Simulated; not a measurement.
hcp Zn, treated with PBE (PAW).

Numerical settings: plane-wave cutoff 500 eV, 24×24×1 k mesh (along the axes of the cell as run), Fermi–Dirac smearing 0.1 eV, scalar-relativistic PAW data made under PBE.

**Question.** Predict the surface energy of the (0001) face and work function of the (0001) face.

**Answer.** 
- surface energy of the (0001) face = 0.33 J/m²
- work function of the (0001) face = 4.10 eV

The slab of 6 atoms is relaxed and unreconstructed.

Computed values are for the static lattice.

Cost on a shared machine: roughly 2.1 core-minutes.
